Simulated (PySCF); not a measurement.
Work out the structure from these simulated measurements.

Elements present: C, F and H. Monoisotopic mass: 78.0281 u.

| Property | Result |
| --- | --- |
| UV, strongest line | among the 10 lowest singlet transitions: S8 at 9.26 eV (134 nm, f = 0.050) [TDDFT CAM-B3LYP/def2-SVPD] |
| 1H NMR | chemical shifts (computed TMS as zero) by class: 3.84 (2 H), 1.22 (1 H), 0.72 (1 H) ppm [GIAO HF/pcSseg-2] |
| XPS | C1s 291.4, C1s 293.5 (×2), F1s 693.0 (×2) eV [ΔSCF SCAN, pcX-2 on the ionised atom, pcseg-1 elsewhere, spin-free X2C] |
| Polarisability | 36.2 au [CAM-B3LYP/def2-SVPD] |
| 13C NMR | chemical shifts (computed TMS as zero) by class: 60.4 (2 C), 9.7 (1 C) ppm [GIAO HF/pcSseg-2] |
| Rotational structure | rotational constants A, B, C: 8.020, 4.998, 3.695 GHz [PBE0-D3(BJ)/def2-SVP] |
| NMR, other nuclei | isotropic shieldings of nuclei other than C and H, by class: 459 (2 F) ppm [GIAO HF/pcSseg-2] |
| UV, first state | lowest singlet excitation: 7.54 eV (164 nm, f = 0.001) [TDDFT CAM-B3LYP/def2-SVPD] |

Electronic properties: PySCF, gas phase, density fitting. Levels stand in brackets. Geometry: PBE0-D3(BJ)/def2-SVP; no solvent, vibrations or thermal averaging. Each NMR value is the plain mean over a class of atoms that symmetry, rotation or inversion makes alike.

Question: Which formula fits the mass and the elements?

Answer: C3H4F2 (calculated 78.0281). No other formula that holds each of these elements comes within 0.0003 u with a fitting electron parity and a possible valence count.

Question: Propose a structure and show how it fits.

Answer: Numbering: `[F:1][C@@H:2]1[CH2:3][C@@H:4]1[F:5]`. Its formula, C3H4F2, gives 1 degree of unsaturation: 1 ring and 0 π bonds in the structure found. 3 carbons fall into 2 classes; from least to most shielded: sp3 C–F carbon [C2/C4] (60.4 ppm, 2 C), three-membered-ring carbon [C3] (9.7 ppm). Hydrogen classes from least to most shielded: 2 H on 2 sp3 C–F carbons, C2/C4 (3.84 ppm), 1 H on a three-membered-ring carbon, C3 (1.22 ppm), 1 H on a three-membered-ring carbon, C3 (0.72 ppm). The other shieldings belong to: 459 ppm, alkyl fluorine [F1/F5]. The core levels belong to: C1s 291.4 eV, three-membered-ring carbon [C3]; C1s 293.5 eV, sp3 C–F carbon [C2/C4]; F1s 693.0 eV, alkyl fluorine [F1/F5]. The optimised geometry has point group Cs and is an asymmetric top. Structure: `F[C@@H]1C[C@@H]1F`. Computed isomers that give other values at the same levels: `C=CC(F)F` (core binding energies: C1s 291.1, C1s 291.3, C1s 295.8, F1s 693.4 (×2) eV); `FC1(F)CC1` (13C chemical shifts (computed TMS as zero) by class: 101.2 (1 C), 9.7 (2 C) ppm); `C/C(F)=C/F` (13C chemical shifts (computed TMS as zero) by class: 153.5 (1 C), 137.7 (1 C), 14.2 (1 C) ppm). The assignments are read from this structure; whether some other isomer fits the data as well wasn't checked.

Timing: 7 timed runs behind this (inputs of 9 atoms) took 7.3 to 27 s of wall time each (median 11 s), on one thread of Arm Neoverse V1 (where recorded). Among them: HF/pcSseg-2 NMR shielding (3 runs), 7.3 to 7.8 s each; PBE0-D3(BJ)/def2-SVP geometry optimisation, 15 s; TDDFT CAM-B3LYP/def2-SVPD, 27 s. Each time covers all that its run computed. Some hosts were shared, so the times are rough.
